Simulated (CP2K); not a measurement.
# C2H2O (oxirene) at BLYP-D3(BJ)/DZVP-MOLOPT-SR-GTH (core potential)

What is the vertical singlet–triplet gap of C2H2O (oxirene) at BLYP-D3(BJ)/DZVP-MOLOPT-SR-GTH (core potential)? 

The calculation is run with CP2K 2026.2.

2 further runs of the same task are left out: 2 set aside as unsound or not needed.

## 1. The system as given

C2H2O: 5 atoms, total charge 0, spin state singlet. As SMILES, `C1=CO1`. Geometry: relaxed at PBE0-D4/def2-TZVP.

Bond lengths: C1–C2 1.260 Å, C1–O3 1.481 Å, C2–O3 1.480 Å, C1–H4 1.071 Å, C2–H5 1.071 Å. Angles: C1–C2–O3 64.8°, C2–C1–O3 64.8°, C1–O3–C2 50.4°, C1–C2–H5 162.0°, O3–C2–H5 133.2°, C2–C1–H4 162.0°, O3–C1–H4 133.2°.

## 2. A single-point energy at BLYP-D3(BJ)/DZVP-MOLOPT-SR-GTH (core potential)

molecule.xyz

```xyz
5

C     -0.550820    -0.179980    -0.281690
C      0.460490     0.413850     0.178260
O      0.401180    -1.038480     0.459010
H     -1.479160    -0.375050    -0.779730
H      1.168330     1.179640     0.424140
```

gas.inp

```
&GLOBAL
   PROJECT_NAME gas
   RUN_TYPE ENERGY
   PRINT_LEVEL MEDIUM
&END GLOBAL

&FORCE_EVAL
   METHOD Quickstep
   &DFT
      BASIS_SET_FILE_NAME BASIS_MOLOPT
      POTENTIAL_FILE_NAME GTH_POTENTIALS
      &QS
         METHOD GPW
         EPS_DEFAULT 1.0E-10
      &END QS
      &MGRID
         CUTOFF 400
         REL_CUTOFF 50
         NGRIDS 4
      &END MGRID
      &POISSON
         PERIODIC NONE
         POISSON_SOLVER MULTIPOLE
      &END POISSON
      &SCF
         SCF_GUESS ATOMIC
         EPS_SCF 1.0E-06
         MAX_SCF 100
         ADDED_MOS 10
         &DIAGONALIZATION
            ALGORITHM STANDARD
         &END DIAGONALIZATION
         &MIXING
            METHOD DIRECT_P_MIXING
            ALPHA 0.4
         &END MIXING
      &END SCF
      &XC
         &XC_FUNCTIONAL BLYP
         &END XC_FUNCTIONAL
         &VDW_POTENTIAL
            POTENTIAL_TYPE PAIR_POTENTIAL
            &PAIR_POTENTIAL
               TYPE DFTD3(BJ)
               PARAMETER_FILE_NAME dftd3.dat
               REFERENCE_FUNCTIONAL BLYP
               R_CUTOFF 15
            &END PAIR_POTENTIAL
         &END VDW_POTENTIAL
      &END XC
      &PRINT
         &MOMENTS
            PERIODIC F
            REFERENCE COM
            MAX_MOMENT 1
         &END MOMENTS
         &MO ON
            ENERGIES T
            OCCUPATION_NUMBERS T
            NDIGITS 6
            &EACH
               QS_SCF 0
            &END EACH
            ADD_LAST NUMERIC
         &END MO
         &HIRSHFELD OFF
         &END HIRSHFELD
      &END PRINT
   &END DFT
   &SUBSYS
      &CELL
         ABC 9.6 9.2 8.2
         PERIODIC NONE
      &END CELL
      &TOPOLOGY
         COORD_FILE_NAME molecule.xyz
         COORD_FILE_FORMAT XYZ
         &CENTER_COORDINATES
         &END CENTER_COORDINATES
      &END TOPOLOGY
      &KIND C
         BASIS_SET DZVP-MOLOPT-SR-GTH-q4
         POTENTIAL GTH-BLYP-q4
      &END KIND
      &KIND O
         BASIS_SET DZVP-MOLOPT-SR-GTH-q6
         POTENTIAL GTH-BLYP-q6
      &END KIND
      &KIND H
         BASIS_SET DZVP-MOLOPT-SR-GTH-q1
         POTENTIAL GTH-BLYP-q1
      &END KIND
   &END SUBSYS
&END FORCE_EVAL
```

Run with:

```
$ OMP_NUM_THREADS=1 cp2k.psmp -i gas.inp > gas.out 2>&1
```

Output:

```text
CP2K| version string:                                       CP2K version 2026.2
 CP2K| Input file name                                                   gas.inp

 GLOBAL| Basis set file name                                        BASIS_MOLOPT
 GLOBAL| Potential file name                                      GTH_POTENTIALS
 GLOBAL| Coordinate file name                                       molecule.xyz
 GLOBAL| Method name                                                        CP2K
 GLOBAL| Project name                                                        gas
 GLOBAL| Run type                                                         ENERGY
 GLOBAL| FFT library                                                       FFTW3
 GLOBAL| Diagonalization library                                       ScaLAPACK
 GLOBAL| Global print level                                               MEDIUM
 GLOBAL| Total number of message passing processes                             1
 GLOBAL| Number of threads for this process                                    1
 GLOBAL| CPU model name                                                  UNKNOWN

 CELL| Volume [angstrom^3]:                                           724.224000
 CELL| Vector a [angstrom]:       9.600     0.000     0.000   |a| =     9.600000
 CELL| Vector b [angstrom]:       0.000     9.200     0.000   |b| =     9.200000
 CELL| Vector c [angstrom]:       0.000     0.000     8.200   |c| =     8.200000
 CELL| Angle (b,c), alpha [degree]:                                    90.000000
 CELL| Angle (a,c), beta  [degree]:                                    90.000000
 CELL| Angle (a,b), gamma [degree]:                                    90.000000
 CELL| Numerically orthorhombic:                                             YES
 CELL| Periodicity                                                          NONE

 GENERATE|  Preliminary Number of Bonds generated:                             0
 GENERATE|  Achieved consistency in connectivity generation.

 PW_GRID| Information for grid number                                          1
 PW_GRID| Cutoff [a.u.]                                                     34.5
 PW_GRID| spherical cutoff:                                                   NO
 PW_GRID|   Bounds   1              0      49                Points:          50
 PW_GRID|   Bounds   2              0      49                Points:          50
 PW_GRID|   Bounds   3              0      49                Points:          50
 PW_GRID| Volume element (a.u.^3)  0.3910E-01     Volume (a.u.^3)      4887.3059
 PW_GRID| Grid span                                                    HALFSPACE

 DFT| Spin restricted Kohn-Sham (RKS) calculation                            RKS
 DFT| Multiplicity                                                             1
 DFT| Number of spin states                                                    1
 DFT| Charge                                                                   0
 DFT| Self-interaction correction (SIC)                                       NO
 DFT| Cutoffs: density                                              1.000000E-10
 DFT|          gradient                                             1.000000E-10
 DFT|          tau                                                  1.000000E-10
 DFT|          cutoff_smoothing_range                               0.000000E+00
 DFT| XC density smoothing                                                  NONE
 DFT| XC derivatives                                                          PW

 FUNCTIONAL| BECKE88:
 FUNCTIONAL| LYP:

 vdW POTENTIAL|                                                   Pair Potential
 vdW POTENTIAL|          DFT-D3 (Version 3.1)
 vdW POTENTIAL|          Potential Form: S. Grimme et al, JCP 132: 154104 (2010)
 vdW POTENTIAL|          BJ Damping: S. Grimme et al, JCC 32: 1456 (2011)
 vdW POTENTIAL|          Cutoff Radius [Bohr]:                             28.35
 vdW POTENTIAL|          s6 Scaling Factor:                               1.0000
 vdW POTENTIAL|          a1 Damping Factor:                               0.4298
 vdW POTENTIAL|          s8 Scaling Factor:                               2.6996
 vdW POTENTIAL|          a2 Damping Factor:                               4.2359
 vdW POTENTIAL|          Cutoff for CN calculation:                   0.1000E-05

 QS| Method:                                                                 GPW
 QS| Density plane wave grid type                        NON-SPHERICAL FULLSPACE
 QS| Number of grid levels:                                                    4
 QS| Density cutoff [a.u.]:                                                200.0
 QS| Multi grid cutoff [a.u.]: 1) grid level                               200.0
 QS|                           2) grid level                                66.7
 QS|                           3) grid level                                22.2
 QS|                           4) grid level                                 7.4
 QS| Grid level progression factor:                                          3.0
 QS| Relative density cutoff [a.u.]:                                        25.0
 QS| Interaction thresholds: eps_pgf_orb:                                1.0E-05
 QS|                         eps_filter_matrix:                          0.0E+00
 QS|                         eps_core_charge:                            1.0E-12
 QS|                         eps_rho_gspace:                             1.0E-10
 QS|                         eps_rho_rspace:                             1.0E-10
 QS|                         eps_gvg_rspace:                             1.0E-05
[... 140 lines left out ...]
  Step     Update method      Time    Convergence         Total energy    Change
[... 1 line left out ...]
  Decoupling Energy:                                               0.0000019205
[... 1 line left out ...]
  Decoupling Energy:                                               0.0002615362
[... 1 line left out ...]
  Decoupling Energy:                                               0.0002183581
[... 1 line left out ...]
  Decoupling Energy:                                               0.0003267653
[... 1 line left out ...]
  Decoupling Energy:                                               0.0003203258
[... 1 line left out ...]
  Decoupling Energy:                                               0.0003449385
[... 1 line left out ...]
  Decoupling Energy:                                               0.0003444316
[... 1 line left out ...]
  Decoupling Energy:                                               0.0003509725
[... 1 line left out ...]
  Decoupling Energy:                                               0.0003507006
[... 1 line left out ...]
  Decoupling Energy:                                               0.0003508596
[... 1 line left out ...]
  Decoupling Energy:                                               0.0003509956
[... 1 line left out ...]
  Decoupling Energy:                                               0.0003508985
[... 1 line left out ...]
  Decoupling Energy:                                               0.0003509422
[... 1 line left out ...]
  Decoupling Energy:                                               0.0003509407
[... 1 line left out ...]
  Decoupling Energy:                                               0.0003509407
[... 2 lines left out ...]
  *** SCF run converged in    15 steps ***

  Electronic density on regular grids:        -16.0000000006       -0.0000000006
  Core density on regular grids:               15.9999999990       -0.0000000010
  Total charge density on r-space grids:       -0.0000000016
  Total charge density g-space grids:          -0.0000000016

  Overlap energy of the core charge distribution:               0.00000529575447
  Self energy of the core charge distribution:                -71.24259432976207
  Core Hamiltonian energy:                                     21.17491165168376
  Hartree energy:                                              29.25608618844603
  Exchange-correlation energy:                                 -7.55552029950813
  Dispersion energy:                                           -0.00429652109242

  Total energy:                                               -28.37140801447836

 MO| EIGENVALUES AND OCCUPATION NUMBERS
 MO|
 MO|  Index      Eigenvalue [a.u.]        Eigenvalue [eV]             Occupation
 MO|      1              -0.959721             -26.115344               2.000000
 MO|      2              -0.616462             -16.774784               2.000000
 MO|      3              -0.543546             -14.790636               2.000000
[... 14 lines of this table left out ...]
 MO|     18               0.450461              12.257663               0.000000
 MO| Sum:                                                              16.000000
 MO| E(Fermi):           -0.151594 a.u.         -4.125073 eV
 MO| Band gap:            0.111195 a.u.          3.025766 eV

 !-----------------------------------------------------------------------------!
                     Mulliken Population Analysis

 #  Atom  Element  Kind  Atomic population                           Net charge
       1     C        1          3.882539                              0.117461
       2     C        1          3.882395                              0.117605
       3     O        2          6.312468                             -0.312468
       4     H        3          0.961316                              0.038684
       5     H        3          0.961282                              0.038718
 # Total charge                             16.000000                 -0.000000

 !-----------------------------------------------------------------------------!

 ELECTRIC/MAGNETIC MOMENTS
  Reference Point [Bohr]              9.59006605      7.97517714      8.30909490
  Charges
    Electronic=    -16.00000000    Core=    16.00000000    Total=    -0.00000000
  Dipoles are based on the traditional operator.
  Dipole moment [Debye]
    X= -0.7448106E+00 Y=  0.1933795E+01 Z= -0.8582148E+00  Total=      2.2429530

 ENERGY| Total FORCE_EVAL ( QS ) energy [hartree]            -28.371408014478355

 MEMORY| Estimated peak process memory [MiB]                                 666

 -------------------------------------------------------------------------------
 ----                             MULTIGRID INFO                            ----
 -------------------------------------------------------------------------------
 count for grid        1:          10151          cutoff [a.u.]          200.00
 count for grid        2:           4357          cutoff [a.u.]           66.67
 count for grid        3:           2347          cutoff [a.u.]           22.22
 count for grid        4:            654          cutoff [a.u.]            7.41
 total gridlevel count  :          17509

 -------------------------------------------------------------------------------
 -                                                                             -
 -                                T I M I N G                                  -
 -                                                                             -
 -------------------------------------------------------------------------------
 SUBROUTINE                       CALLS  ASD         SELF TIME        TOTAL TIME
                                MAXIMUM       AVERAGE  MAXIMUM  AVERAGE  MAXIMUM
 CP2K                                 1  1.0    0.086    0.086   10.433   10.433
 qs_energies                          1  2.0    0.000    0.000    9.972    9.972
 scf_env_do_scf                       1  3.0    0.000    0.000    9.714    9.714
 scf_env_do_scf_inner_loop           15  4.0    0.001    0.001    9.714    9.714
 qs_ks_update_qs_env                 15  5.0    0.000    0.000    8.112    8.112
 rebuild_ks_matrix                   15  6.0    0.000    0.000    8.111    8.111
 qs_ks_build_kohn_sham_matrix        15  7.0    0.002    0.002    8.111    8.111
 fft_wrap_pw1pw2                    261 10.3    0.004    0.004    6.602    6.602
 fft_wrap_pw1pw2_200                168 11.8    0.055    0.055    6.369    6.369
 qs_vxc_create                       15  8.0    0.000    0.000    5.955    5.955
 xc_vxc_pw_create                    15  9.0    0.100    0.100    5.955    5.955
 fft3d_s                            262 12.3    4.104    4.104    4.113    4.113
 xc_pw_derive                        90 11.0    0.001    0.001    3.773    3.773
 xc_rho_set_and_dset_create          15 10.0    0.403    0.403    3.052    3.052
 xc_pw_divergence                    15 10.0    0.000    0.000    2.770    2.770
 -------------------------------------------------------------------------------

 -------------------------------------------------------------------------------
```

Run time: 11 s. Hardware: 1 thread of Arm Neoverse V1, shared host; peak memory 0.65 GiB.

(Part 1 of 2 ends here.)
